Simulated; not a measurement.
# triplet C3H6O2: levels of theory compared

Aim: a comparison of 6 runs (U-revPBE/6-31G*, UB2PLYP/6-31G*, UB3LYP/6-31G*, UBHLYP/6-31G*, UCAM-B3LYP/6-31G*, UPBE/6-31G*) of triplet C3H6O2. 

Program for the calculation: unnamed code.

61 further runs of the same task are left out: 61 set aside as unsound or not needed. Runs told in other sessions of the task aren't counted.

## 1. The structure to begin with

C3H6O2 has 11 atoms, charge 0, and is taken as a triplet. SMILES of the parent species: `CCC(=O)O`. The shape is that of a PBE0-D4/def2-TZVP optimisation. This is one conformer, not always the lowest. That shape belongs to the parent species and isn't relaxed for this state.

Bond lengths: C1–C2 1.514 Å, C2–C3 1.501 Å, C3–O4 1.201 Å, C3–O5 1.346 Å, C1–H6 1.091 Å, C1–H7 1.091 Å, C1–H8 1.091 Å, C2–H9 1.095 Å, C2–H10 1.095 Å, O5–H11 0.967 Å. Some angles: C1–C2–C3 113.0°, C2–C3–O4 126.0°, C2–C3–O5 111.6°, O4–C3–O5 122.4°, C1–C2–H9 111.8°, C1–C2–H10 111.8°, C3–C2–H9 107.3°, C3–C2–H10 107.3°, C2–C1–H6 111.0°, C2–C1–H7 111.0°.

## 2. A single-point energy at U-revPBE/6-31G(d) (spherical functions) (run 1)

in.yaml reads:

```yaml
crystal:
  periodic: [false, false, false]
  atoms:
    - {symbol: C, position_ang: [-0.783540, 1.128090, 0.546590]}
    - {symbol: C, position_ang: [0.341270, 0.117580, 0.477050]}
    - {symbol: C, position_ang: [0.234880, -0.799450, -0.706330]}
    - {symbol: O, position_ang: [-0.627890, -0.777290, -1.540880]}
    - {symbol: O, position_ang: [1.247060, -1.686370, -0.738830]}
    - {symbol: H, position_ang: [-1.752370, 0.631450, 0.613470]}
    - {symbol: H, position_ang: [-0.800920, 1.756460, -0.344810]}
    - {symbol: H, position_ang: [-0.664880, 1.771580, 1.419910]}
    - {symbol: H, position_ang: [1.320940, 0.603390, 0.424350]}
    - {symbol: H, position_ang: [0.378780, -0.510780, 1.372740]}
    - {symbol: H, position_ang: [1.106680, -2.234670, -1.523290]}
basis:
  gaussian: {orbitals: 6-31G_st_-spherical.json}
magnetization: {spin_polarized: true, initial_magnetization: 2}
hamiltonian: {xc: {name: revPBE}}
accuracy: high
output: {orbitals: {seedname: orbitals}}
```

The basis set 6-31G* is read from a file made from the Basis Set Exchange's data (not shown).

Command:

```bash
dft run in.yaml --threads 1 --pin off --max-ram 3480MiB --events-out events.jsonl --progress --plain --runs-dir runs
```

Standard output:

```text
Warning: RAYON_NUM_THREADS=1 ignored (pool sized by the plan → 1); use --threads N
Functional definition: revPBE
  name "revPBE"
  parameter kappa = 1.245
  parameter beta = 0.06672455060314922
  exchange = pbe_x(kappa = kappa, mu = beta*pi^2/3)
  correlation = pbe_c(beta = beta)
2006 factors; integrals over basis functions are off by at most 3.4e-9 eV
mean field evaluation 1: about -7287.8896 eV, gradient 4.1e1 eV
mean field evaluation 2: about -7279.5052 eV, gradient 5.9e1 eV
mean field evaluation 4: about -7295.5070 eV, gradient 3.1e0 eV
mean field evaluation 8: about -7295.5382 eV, gradient 1.3e-1 eV
mean field evaluation 16: about -7295.5382 eV, gradient 5.5e-5 eV
mean field evaluation 32: about -7294.9218 eV, gradient 6.8e0 eV
mean field -7295.53823759 eV, -268.1060851379 hartree, gradient 7.1e-8 eV, S^2 2.003203; 4 other end points of the search recorded, 0 dependent functions left out
reference -7295.53824054 eV, -268.1060852464 hartree; 21, 19 occupied and 61, 63 virtual orbitals, 2006 factors
Total energy: -7295.53824054 eV, -268.1060852464 hartree
```

It took 12 s on 1 thread of Arm Neoverse V2, shared host; peak memory 0.28 GiB.

## 3. The energy at UB2PLYP/6-31G(d) (spherical functions) (run 2)

job.yaml reads:

```yaml
crystal:
  periodic: [false, false, false]
  atoms:
    - {symbol: C, position_ang: [-0.783540, 1.128090, 0.546590]}
    - {symbol: C, position_ang: [0.341270, 0.117580, 0.477050]}
    - {symbol: C, position_ang: [0.234880, -0.799450, -0.706330]}
    - {symbol: O, position_ang: [-0.627890, -0.777290, -1.540880]}
    - {symbol: O, position_ang: [1.247060, -1.686370, -0.738830]}
    - {symbol: H, position_ang: [-1.752370, 0.631450, 0.613470]}
    - {symbol: H, position_ang: [-0.800920, 1.756460, -0.344810]}
    - {symbol: H, position_ang: [-0.664880, 1.771580, 1.419910]}
    - {symbol: H, position_ang: [1.320940, 0.603390, 0.424350]}
    - {symbol: H, position_ang: [0.378780, -0.510780, 1.372740]}
    - {symbol: H, position_ang: [1.106680, -2.234670, -1.523290]}
basis:
  gaussian: {orbitals: 6-31G_st_-spherical.json}
hamiltonian: {xc: {name: B2PLYP}}
output: {orbitals: {seedname: orbitals}}
correlation: {frozen_orbitals: {C: 1, H: 0, O: 1}}
magnetization: {spin_polarized: true, initial_magnetization: 2}
accuracy: high
```

The basis set 6-31G* is read from a file made from the Basis Set Exchange's data (not shown).

Command:

```bash
dft run job.yaml --threads 1 --pin off --max-ram 3480MiB --events-out events.jsonl --progress --plain --runs-dir runs
```

Standard output, shortened:

```text
Warning: RAYON_NUM_THREADS=1 ignored (pool sized by the plan → 1); use --threads N
Functional definition: B2PLYP
  name "B2PLYP"
[...]
2006 factors; integrals over basis functions are off by at most 3.4e-9 eV
[...]
mean field -7283.88583530 eV, -267.6778672520 hartree, gradient 4.8e-8 eV, S^2 2.009492; 2 other end points of the search recorded, 0 dependent functions left out
5 core orbitals not correlated: weight in the atoms' cores, before any rotation towards them, 1.000 or more for the frozen orbitals, at most 0.000 for the correlated occupied ones
reference -7283.88585669 eV, -267.6778680382 hartree; 16, 14 occupied and 61, 63 virtual orbitals, 2006 factors
second order -22.51209404 eV of doubles, -0.00000000 eV of singles
Total energy: -7289.96412208 eV, -267.9012401713 hartree
```

Run time: 19 s. Hardware: 1 thread of Arm Neoverse V2, shared host; peak memory 0.39 GiB.

## 4. A single-point energy at UB3LYP/6-31G(d) (spherical functions) (run 3)

run.yaml reads:

```yaml
crystal:
  periodic: [false, false, false]
  atoms:
    - symbol: C
      position_ang: [-0.783540, 1.128090, 0.546590]
    - symbol: C
      position_ang: [0.341270, 0.117580, 0.477050]
    - symbol: C
      position_ang: [0.234880, -0.799450, -0.706330]
    - symbol: O
      position_ang: [-0.627890, -0.777290, -1.540880]
    - symbol: O
      position_ang: [1.247060, -1.686370, -0.738830]
    - symbol: H
      position_ang: [-1.752370, 0.631450, 0.613470]
    - symbol: H
      position_ang: [-0.800920, 1.756460, -0.344810]
    - symbol: H
      position_ang: [-0.664880, 1.771580, 1.419910]
    - symbol: H
      position_ang: [1.320940, 0.603390, 0.424350]
    - symbol: H
      position_ang: [0.378780, -0.510780, 1.372740]
    - symbol: H
      position_ang: [1.106680, -2.234670, -1.523290]
basis:
  gaussian:
    orbitals: 6-31G_st_-spherical.json
hamiltonian:
  xc: {name: B3LYP}
accuracy: high
magnetization:
  spin_polarized: true
  initial_magnetization: 2
output: {orbitals: {seedname: orbitals}}
```

The basis set 6-31G* is read from a file made from the Basis Set Exchange's data (not shown).

Command:

```bash
dft run run.yaml --threads 1 --pin off --max-ram 3480MiB --events-out events.jsonl --progress --plain --runs-dir runs
```

Standard output:

```text
Warning: RAYON_NUM_THREADS=1 ignored (pool sized by the plan → 1); use --threads N
Functional definition: B3LYP
  name "B3LYP"
  parameter a0 = 0.2
  parameter ax = 0.72
  parameter ac = 0.81
  exchange = (1 - a0 - ax)*slater_x + ax*b88_x + a0*exact_x
  correlation = (1 - ac)*vwn_rpa_c + ac*lyp_c
2006 factors; integrals over basis functions are off by at most 3.4e-9 eV
mean field evaluation 1: about -7291.5601 eV, gradient 3.7e1 eV
mean field evaluation 2: about -7290.0559 eV, gradient 4.2e1 eV
mean field evaluation 4: about -7297.5001 eV, gradient 1.9e0 eV
mean field evaluation 8: about -7297.7950 eV, gradient 2.0e-1 eV
mean field evaluation 16: about -7297.7953 eV, gradient 4.3e-4 eV
mean field evaluation 32: about -7297.7953 eV, gradient 2.7e-7 eV
mean field -7297.79526611 eV, -268.1890294063 hartree, gradient 4.1e-8 eV, S^2 2.005125; 2 other end points of the search recorded, 0 dependent functions left out
reference -7297.79530022 eV, -268.1890306598 hartree; 21, 19 occupied and 61, 63 virtual orbitals, 2006 factors
Total energy: -7297.79530022 eV, -268.1890306598 hartree
```

It took 15 s on 1 thread of Arm Neoverse V2, shared host; peak memory 0.4 GiB.

Runs 4 to 5 aren't shown in full; the table further down has their settings and results.

## 5. The energy at UPBE/6-31G(d) (spherical functions) (run 6)

Changes to in.yaml since step 2:

```diff
@@ -15,6 +15,10 @@
 basis:
-  gaussian: {orbitals: 6-31G_st_-spherical.json}
-magnetization: {spin_polarized: true, initial_magnetization: 2}
-hamiltonian: {xc: {name: revPBE}}
+  gaussian:
+    orbitals: 6-31G_st_-spherical.json
 accuracy: high
+hamiltonian:
+  xc: pbe
+magnetization:
+  spin_polarized: true
+  initial_magnetization: 2
 output: {orbitals: {seedname: orbitals}}
```

The basis set 6-31G* is read from a file made from the Basis Set Exchange's data (not shown).

Command:

```bash
dft run in.yaml --threads 1 --pin off --max-ram 3480MiB --events-out events.jsonl --progress --plain --runs-dir runs
```

Standard output:

```text
Warning: RAYON_NUM_THREADS=1 ignored (pool sized by the plan → 1); use --threads N
Functional definition: PBE
  name "PBE"
  parameter kappa = 0.804
  parameter beta = 0.06672455060314922
  exchange = pbe_x(kappa = kappa, mu = beta*pi^2/3)
  correlation = pbe_c(beta = beta)
2006 factors; integrals over basis functions are off by at most 3.4e-9 eV
mean field evaluation 1: about -7280.9456 eV, gradient 4.3e1 eV
mean field evaluation 2: about -7271.3312 eV, gradient 6.2e1 eV
mean field evaluation 4: about -7289.0625 eV, gradient 3.2e0 eV
mean field evaluation 8: about -7289.0971 eV, gradient 1.8e-1 eV
mean field evaluation 16: about -7289.0972 eV, gradient 5.0e-5 eV
mean field evaluation 32: about -7288.4668 eV, gradient 7.3e0 eV
mean field -7289.09722181 eV, -267.8693821741 hartree, gradient 4.8e-8 eV, S^2 2.002988; 5 other end points of the search recorded, 0 dependent functions left out
reference -7289.09722420 eV, -267.8693822617 hartree; 21, 19 occupied and 61, 63 virtual orbitals, 2006 factors
Total energy: -7289.09722420 eV, -267.8693822617 hartree
```

It took 12 s on 1 thread of Arm Neoverse V2, shared host; peak memory 0.28 GiB.

## 6. Overview of the runs

```tsv
run	level	frozen core orbitals	energy (Eh)	HOMO energy (eV)	⟨S²⟩	wall time
1	U-revPBE/6-31G* (spherical functions)	–	-268.106085	-0.68	2.003	12 s
2	UB2PLYP/6-31G* (spherical functions)	5	-267.901240	-3.73	2.009	19 s
3	UB3LYP/6-31G* (spherical functions)	–	-268.189031	-1.99	2.005	15 s
4	UBHLYP/6-31G* (spherical functions)	–	-268.045327	-3.73	2.009	15 s
5	UCAM-B3LYP/6-31G* (spherical functions)	–	-268.068592	-3.67	2.006	20 s
6	UPBE/6-31G* (spherical functions)	–	-267.869382	-0.70	2.003	12 s
```

## 7. What came out

| quantity | value |
| --- | --- |
| run 6: total energy | -267.86938 Eh |
| run 6: HOMO energy (highest over α and β) | -0.70 eV |
| run 6: ⟨S²⟩ | 2.003 |

**Reading.** Totals of different functionals can't be ranked against each other. All runs together took 92 s, the longest 20 s.
